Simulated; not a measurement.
KTi₃: from a trial structure to a relaxed crystal

The calculation used DFT PBE, scalar-relativistic, plane waves, PAW. Cutoff 420 eV, Γ-centred k mesh, Gaussian smearing, no spin polarisation in the final step.

KTi₃ was placed on the BiF3 (D0_3) structure type (Fm-3m, No. 225), with K in place of Bi, Ti in place of F, at a guessed volume.

```xyz
4
Lattice="0.0000 3.5787 3.5787 3.5787 0.0000 3.5787 3.5787 3.5787 0.0000" Properties=species:S:1:pos:R:3 pbc="T T T"
K     0.0000    0.0000    0.0000
Ti    3.5787    3.5787    3.5787
Ti    1.7893    1.7893    1.7893
Ti    5.3680    5.3680    5.3680
```

Cell and atoms relax at zero pressure; the relaxation can't lower the symmetry of the start.

The zero of energy is the elements' standard structures at the same level; no fitted shifts are applied.

Problem. What does it relax into?

Solution. It keeps Fm-3m (No. 225). The result has the BiF3 (D0_3) structure. Conventional cell: a = 7.008 Å. Around K lie 8 Ti at 3.03 Å and 6 Ti at 3.50 Å; Ti on Wyckoff site b (1 atom of the primitive cell) has 8 Ti at 3.03 Å and 6 K at 3.50 Å; around Ti on Wyckoff site c (2 atoms of the primitive cell) lie 4 K at 3.03 Å, 4 Ti at 3.03 Å and 6 Ti at 3.50 Å.

```xyz
4
Lattice="0.0000 3.5038 3.5038 3.5038 0.0000 3.5038 3.5038 3.5038 0.0000" Properties=species:S:1:pos:R:3 pbc="T T T"
K     0.0000    0.0000    0.0000
Ti    3.5038    3.5038    3.5038
Ti    1.7519    1.7519    1.7519
Ti    5.2557    5.2557    5.2557
```

Problem. What are its volume, energy, density and gap?

Solution. The volume per atom is 21.51 Å³ and the density is 3.53 g/cm³. The energy over the elements is 1.24 eV/atom. The gap on the 12×12×12 mesh is 0 eV (a metal).

The final run used a 12×12×12 mesh on its 4-atom cell and 0.10 eV smearing. For metals, differences of a few meV/atom aren't resolved. A structure relaxed within its symmetry needn't be a true minimum. The steps took about 50 core-seconds in all.

Cost: 3 runs of about 0.91 core-minutes in all, on Intel Xeon Platinum 8488C (Sapphire Rapids) (shared hosts).